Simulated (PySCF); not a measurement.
Gas-phase reaction: 2 CF3 + 2 C3H6 (cyclic) → 2 C2HF3 + C4H10 (n-butane)

Energies from PySCF (xtb for GFN2), thermal terms from the rigid-rotor harmonic-oscillator model, ideal gas at 1 bar. S°(298 K) at PBE0/def2-TZVP differs from the NASA 1993 table for C4H10 (n-butane) (-9 J/mol/K); whether the harmonic model or the table's entry is off was not settled. † marks an energy on the PBE0/def2-TZVP geometry and frequencies; other levels use their own. MP2 and CCSD(T) freeze the core. 6-31G* has spherical d functions here. Open shells (unrestricted): CF3 (multiplicity 2); the rest are closed-shell singlets. GFN2 has no spin-polarisation term. B3LYP is the form with VWN-RPA correlation. MP2 isn't extrapolated to the basis-set limit; its ΔH°(298 K) is -246.4 kJ in def2-SVP and -268.9 kJ in def2-TZVPP. CCSD(T) isn't extrapolated to the basis-set limit. The harmonic model lacks anharmonicity and excited electronic states, which grow with temperature; levels with a mode under 35 cm⁻¹ are left out. Internal rotation in C4H10 (n-butane) is treated as a harmonic vibration of one conformer, which makes the entropy rough.

ΔH° and ΔS° at 298 K: B3LYP/6-31G* -283 kJ, -119 J/K; CCSD(T)/def2-SVP† -267 kJ, -119 J/K; GFN2-xTB -399 kJ, -115 J/K; HF/def2-TZVP† -166 kJ, -119 J/K; MP2/def2-SVP† -246 kJ, -119 J/K; MP2/def2-TZVPP† -269 kJ, -119 J/K.

Question: With the heat capacities included, give log10 K (1 bar) at 500, 1000, 1400, 1600, 2500 K from B3LYP/6-31G*, CCSD(T)/def2-SVP†, GFN2-xTB, HF/def2-TZVP†, MP2/def2-SVP†, MP2/def2-TZVPP†.

Answer: 
```json
[
 {"T (K)": "500", "B3LYP/6-31G*": "23.5", "CCSD(T)/def2-SVP†": "21.8", "GFN2-xTB": "35.8", "HF/def2-TZVP†": "11.3", "MP2/def2-SVP†": "19.6", "MP2/def2-TZVPP†": "22.0"},
 {"T (K)": "1000", "B3LYP/6-31G*": "8.9", "CCSD(T)/def2-SVP†": "8.1", "GFN2-xTB": "15.2", "HF/def2-TZVP†": "2.9", "MP2/def2-SVP†": "7.0", "MP2/def2-TZVPP†": "8.2"},
 {"T (K)": "1400", "B3LYP/6-31G*": "4.9", "CCSD(T)/def2-SVP†": "4.3", "GFN2-xTB": "9.5", "HF/def2-TZVP†": "0.5", "MP2/def2-SVP†": "3.5", "MP2/def2-TZVPP†": "4.4"},
 {"T (K)": "1600", "B3LYP/6-31G*": "3.6", "CCSD(T)/def2-SVP†": "3.1", "GFN2-xTB": "7.7", "HF/def2-TZVP†": "-0.2", "MP2/def2-SVP†": "2.4", "MP2/def2-TZVPP†": "3.2"},
 {"T (K)": "2500", "B3LYP/6-31G*": "0.6", "CCSD(T)/def2-SVP†": "0.2", "GFN2-xTB": "3.3", "HF/def2-TZVP†": "-1.9", "MP2/def2-SVP†": "-0.2", "MP2/def2-TZVPP†": "0.3"}
]
```
